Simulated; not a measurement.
in.yaml

```yaml
crystal:
  periodic: [false, false, false]
  atoms:
    - {symbol: C, position_ang: [0.000627, -0.000495, 0.005959]}
    - {symbol: H, position_ang: [1.092946, -0.002740, -0.005427]}
    - {symbol: H, position_ang: [-0.510854, 0.982417, -0.050609]}
    - {symbol: H, position_ang: [-0.589559, -0.973783, -0.014969]}
basis:
  gaussian: {orbitals: STO-3G}
total_charge: 1
correlation: {active_space: {ras: {orbitals: [3, 0, 4], electrons: 6, max_holes: 4, max_particles: 4}, fixed_orbitals: true}}
scf: {lower_state_search: off}
output: {forces: true}
```

```sh
$ dft run in.yaml --threads 1 --pin off --events-out ev --progress --plain --max-ram 2393MiB
```

The program prints:

```
these checks for a lower state are left out or cut short: starts, cluster_reference, orbital_swaps, neighbouring_geometries, increment
100 factors; integrals over basis functions are off by at most 6.3e-6 eV
mean field evaluation 1: about -1055.0043 eV, gradient 7.0e0 eV
mean field evaluation 2: about -1055.0023 eV, gradient 6.9e0 eV
mean field evaluation 4: about -1055.2035 eV, gradient 2.8e-1 eV
mean field evaluation 8: about -1055.2037 eV, gradient 5.5e-6 eV
mean field -1055.20373304 eV, -38.7780219463 hartree, gradient 5.5e-6 eV, S^2 0.000000; 0 other end points of the search recorded, 0 dependent functions left out
reference -1055.20373304 eV, -38.7780219463 hartree; 4, 4 occupied and 4, 4 virtual orbitals, 100 factors
state -1056.84266411 eV, -38.8382515522 hartree
the calculation of the forces begins
Total energy: -1056.84266411 eV, -38.8382515522 hartree
Atom 0 at     0.000627    -0.000495     0.005959 Å, force    -1.271974    -0.832253    -0.402867 eV/Å
Atom 1 at     1.092946    -0.002740    -0.005427 Å, force     2.195093    -0.176544     0.150736 eV/Å
Atom 2 at    -0.510854     0.982417    -0.050609 Å, force    -0.812651     1.169508     0.094546 eV/Å
Atom 3 at    -0.589559    -0.973783    -0.014969 Å, force    -0.110469    -0.160710     0.157584 eV/Å
Dipole moment:    -0.005588    -0.003530    -0.000439 e Å
Checks for a lower state left out: starts, cluster_reference, orbital_swaps, neighbouring_geometries, increment
```

Forces (eV/Å):
```
C   -1.272 -0.832 -0.403
H    2.195 -0.177  0.151
H   -0.813  1.170  0.095
H   -0.110 -0.161  0.158
```

Ran on 1 thread of AMD EPYC 7B13, shared host: 0.15 s wall, 0.15 GiB peak host memory.
